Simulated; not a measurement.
# One elementary step

Start structure (C₂H₅Cl₂ (charge -1), singlet), relaxed at PBE0-D4/def2-TZVPD:

```
9
angstrom
Cl -1.3912 -1.8451 -0.6355
C -0.1532 -0.7106 0.0703
C -0.3220 0.6848 -0.4560
H -0.2001 0.7185 -1.5415
Cl 2.3628 0.6607 1.7689
H 0.8202 -1.1252 -0.1759
H -0.2718 -0.7576 1.1491
H 0.4599 1.2845 0.0224
H -1.3046 1.0901 -0.2018
```

The step: [C₂H₅Cl ([CH3][CH2][Cl]) + Cl]⁻ → [HCl₂ ([Cl][H][Cl]) + C₂H₄ ([CH2][CH2])]⁻; bonds formed: Cl1–H4, H4–Cl5; bonds broken: Cl1–C2, C3–H4. Computed with an electronic-structure code (basis: def2-TZVPPD and def2-QZVPPD); correlated methods freeze the cores. Extrapolation: Hartree–Fock as exp(−7.88 √X), correlation as X^−2.97. Energies below are by CCSD(T) at an estimated basis limit (MP2 extrapolated from triple and quadruple zeta, plus CCSD(T) − MP2 in triple zeta).

(1) What are the electronic barrier and the energy of the step, from the start structure to the end structure? (Judge from chemistry; the value comes from the calculation.)

No T1 diagnostic of these runs exceeds 0.016.

Results:

(1) The calculation gives: Barrier 41.76 kcal/mol; step energy 6.07 kcal/mol (uphill); reverse barrier, their difference, 35.69 kcal/mol. Barrier and step energy count from the start structure, the reverse barrier from the end structure.

The saddle point: One imaginary mode of 671i cm⁻¹.
```
  pair  start (Å)  saddle (Å)  end (Å)
Cl1–H4       2.97        3.22     1.56
H4–Cl5       4.19        1.51     1.56
Cl1–C2       1.82        2.40     3.76
 C3–H4       1.09        1.45     4.76
```

Zero-point energy (harmonic, PBE0-D4): ZPE is 41.91 kcal/mol at the start and 37.15 kcal/mol at the saddle, so the barrier goes from 41.76 to 37.00 kcal/mol.

Labels in which every atom is bracketed show which atoms are joined, not bond orders.

For scale, one of the runs: CCSD(T)/def2-TZVPPD, 261 basis functions (an equivalent command: `dft run in.yaml --threads 4`). The run took 120 s on 4 CPU threads (shared host), with 6 GiB of host memory at its peak.
